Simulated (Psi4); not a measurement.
# AlSiH4O (SMILES [AlH][O][SiH3]): UPBE0/aug-cc-pVDZ

What is the vertical ionisation energy of AlSiH4O at UPBE0/aug-cc-pVDZ? 

The results are computed with Psi4 1.11.

2 further runs of the same task are left out: 2 set aside as unsound or not needed.

### 1 The system as given

The species is AlSiH4O (7 atoms), meant as a doublet with charge 0. SMILES: `[AlH][O][SiH3]`. Geometry: relaxed at PBE0-D4/def2-TZVP. This is one conformer, not always the lowest.

Bond lengths: Al1–O2 1.689 Å, O2–Si3 1.627 Å, Al1–H4 1.609 Å, Si3–H5 1.487 Å, Si3–H6 1.487 Å, Si3–H7 1.488 Å. Angles: Al1–O2–Si3 169.6°, O2–Al1–H4 116.0°, O2–Si3–H5 110.0°, O2–Si3–H6 110.2°, O2–Si3–H7 110.3°, H5–Si3–H6 108.8°, H5–Si3–H7 108.7°, H6–Si3–H7 108.8°.

### 2 A single-point energy at UPBE0/aug-cc-pVDZ

Contents of job.in:

```
memory 1600 mb

molecule mol {
  0 2
  Al    -1.643700    -1.503700    -0.201100
  O     -0.403000    -0.368600    -0.047300
  Si     0.870900     0.567400     0.335800
  H     -2.580100    -1.352800    -1.500200
  H      1.204400     1.463600    -0.802700
  H      0.554900     1.401200     1.526200
  H      2.057800    -0.275200     0.643500
  units angstrom
  symmetry c1
  no_reorient
  no_com
}

set basis aug-cc-pVDZ
set reference uks
set puream true
set e_convergence 1e-09
set d_convergence 1e-08
set scf_type pk
set dft_radial_points 99
set dft_spherical_points 590
set maxiter 200

energy_value, wavefunction = energy("pbe0", return_wfn=True)
oeprop(wavefunction, "WIBERG_LOWDIN_INDICES", "DIPOLE", "MAYER_INDICES", title="PBE0")
```

Started as:

```
$ psi4 -n 1 job.in job.out
```

job.out:

```text
[...]
  Running in c1 symmetry.
[...]
  Nuclear repulsion =  131.662824239197874
[...]
  Multiplicity = 2
[...]
  Nalpha       = 20
  Nbeta        = 19
[...]
    Number of basis functions: 113
[...]
   @UKS iter   1:  -608.98293718248124   -3.95507e-01   7.07588e-03 DIIS/ADIIS
[...]
   @UKS iter  12:  -609.25767478727960   -1.72804e-11   5.74088e-09 DIIS
[...]
   @S^2 Observed:                7.534965384E-01
[...]
    Orbital Energies [Eh]
    ---------------------
    Alpha Occupied:
       1A    -66.289366     2A    -56.200487     3A    -19.215711
       4A     -5.355112     5A     -4.212194     6A     -3.690958
       7A     -3.688101     8A     -3.688026     9A     -2.744223
      10A     -2.741634    11A     -2.738400    12A     -1.007132
      13A     -0.576406    14A     -0.462714    15A     -0.405257
      16A     -0.402478    17A     -0.373578    18A     -0.324743
      19A     -0.323123    20A     -0.212312
    Alpha Virtual:
      21A     -0.060399    22A     -0.011112    23A      0.004855
      24A      0.012623    25A      0.016999    26A      0.028864
[...]
  @UKS Final Energy:  -609.25767478727960
   => Energetics <=
    Nuclear Repulsion Energy =            131.6628242391978745
    One-Electron Energy =               -1106.3340722269863363
    Two-Electron Energy =                 402.7400049480646658
    DFT Exchange-Correlation Energy =     -37.3264317475557874
    Empirical Dispersion Energy =           0.0000000000000000
    VV10 Nonlocal Energy =                  0.0000000000000000
    Total Energy =                       -609.2576747872795977
[...]
 Multipole Moments:
 ------------------------------------------------------------------------------------
     Multipole            Electronic (a.u.)      Nuclear  (a.u.)        Total (a.u.)
 ------------------------------------------------------------------------------------
 L = 1.  Multiply by 2.5417464519 to convert [e a0] to [Debye]
 Dipole X            :         20.9714964          -21.0940679           -0.1225714
 Dipole Y            :         24.9559474          -25.1645379           -0.2085905
 Dipole Z            :         -2.8780083            2.9768856            0.0988773
 Magnitude           :                                                    0.2613627
[...]
```

It took 64 s on 1 thread of Intel Xeon Platinum 8259CL at 2.50GHz (Skylake/Cascade Lake), shared host; peak memory 0.73 GiB.

### 3 The singlet cation at the same level

Contents of job.inp:

```
memory 1600 MB

molecule {
  1 1
  Al    -1.643700    -1.503700    -0.201100
  O     -0.403000    -0.368600    -0.047300
  Si     0.870900     0.567400     0.335800
  H     -2.580100    -1.352800    -1.500200
  H      1.204400     1.463600    -0.802700
  H      0.554900     1.401200     1.526200
  H      2.057800    -0.275200     0.643500
  symmetry c1
  no_reorient
  no_com
}

set puream true
set e_convergence 1e-09
set d_convergence 1e-08
set scf_type pk
set dft_radial_points 99
set dft_spherical_points 590

energy_value, wavefunction = energy('pbe0/aug-cc-pVDZ', return_wfn=True)
oeprop(wavefunction, 'QUADRUPOLE', 'MULLIKEN_CHARGES', 'LOWDIN_CHARGES')
```

Started as:

```
$ psi4 -i job.inp -o job.out -n 1
```

job.out, cut to the lines that bear on the results:

```text
[...]
  Running in c1 symmetry.
[...]
  Nuclear repulsion =  131.662824239197874
[...]
  Multiplicity = 1
[...]
  Nalpha       = 19
  Nbeta        = 19
[...]
    Number of basis functions: 113
[...]
   @RKS iter   1:  -608.70298825806969   -1.15558e-01   6.79540e-03 DIIS/ADIIS
[...]
   @RKS iter  12:  -608.96406298483032   -3.18323e-12   2.15770e-09 DIIS
[...]
  @RKS Final Energy:  -608.96406298483032
   => Energetics <=
    Nuclear Repulsion Energy =            131.6628242391978745
    One-Electron Energy =               -1098.0152410366176809
    Two-Electron Energy =                 394.5001972324494659
    DFT Exchange-Correlation Energy =     -37.1118434198599019
    Empirical Dispersion Energy =           0.0000000000000000
    VV10 Nonlocal Energy =                  0.0000000000000000
    Total Energy =                       -608.9640629848302069
[...]
 Multipole Moments:
 ------------------------------------------------------------------------------------
     Multipole            Electronic (a.u.)      Nuclear  (a.u.)        Total (a.u.)
 ------------------------------------------------------------------------------------
 L = 1.  Multiply by 2.5417464519 to convert [e a0] to [Debye]
 Dipole X            :         18.3567308          -21.0940679           -2.7373371
 Dipole Y            :         22.2788757          -25.1645379           -2.8856623
 Dipole Z            :         -2.8945472            2.9768856            0.0823384
 Magnitude           :                                                    3.9782962
 L = 2.  Multiply by 1.3450342976 to convert [e a0^2] to [Debye ang]
 Quadrupole XX       :       -222.6355373          213.1586578           -9.4768795
 Quadrupole XY       :       -152.1105472          163.2047979           11.0942506
[...]
  Mulliken Charges: (a.u.)
   Center  Symbol    Alpha    Beta     Spin     Total
       1    AL     5.99215  5.99215  0.00000  1.01571
       2     O     4.40334  4.40334  0.00000 -0.80668
       3    SI     7.07905  7.07905  0.00000 -0.15809
       4     H     0.37490  0.37490  0.00000  0.25019
       5     H     0.37872  0.37872  0.00000  0.24256
       6     H     0.38372  0.38372  0.00000  0.23257
       7     H     0.38813  0.38813  0.00000  0.22374
   Total alpha = 19.00000, Total beta = 19.00000, Total charge =  1.00000
  Lowdin Charges: (a.u.)
[...]
```

It took 49 s on 1 thread of Intel Xeon Platinum 8259CL at 2.50GHz (Skylake/Cascade Lake), shared host; peak memory 0.73 GiB.

### 4 What came out

At UPBE0/aug-cc-pVDZ:

| quantity | value |
| --- | --- |
| doublet AlSiH4O: total energy | -609.25767 Eh |
| doublet AlSiH4O: dipole moment | 0.66 D |
| doublet AlSiH4O: HOMO energy (highest over α and β) | -5.78 eV |
| doublet AlSiH4O: LUMO energy (lowest over α and β) | -2.36 eV |
| doublet AlSiH4O: ⟨S²⟩ | 0.753 |
| singlet cation: total energy | -608.96406 Eh |
| singlet cation: HOMO energy | -13.13 eV |
| singlet cation: LUMO energy | -9.95 eV |
| singlet cation: HOMO–LUMO gap | 3.17 eV |
| vertical ionisation energy (to the singlet cation) | 7.990 eV |

What this shows: Removing an electron at fixed nuclei costs 7.99 eV (771 kJ/mol). Only the singlet of the ionised species was computed; a triplet could lie lower.
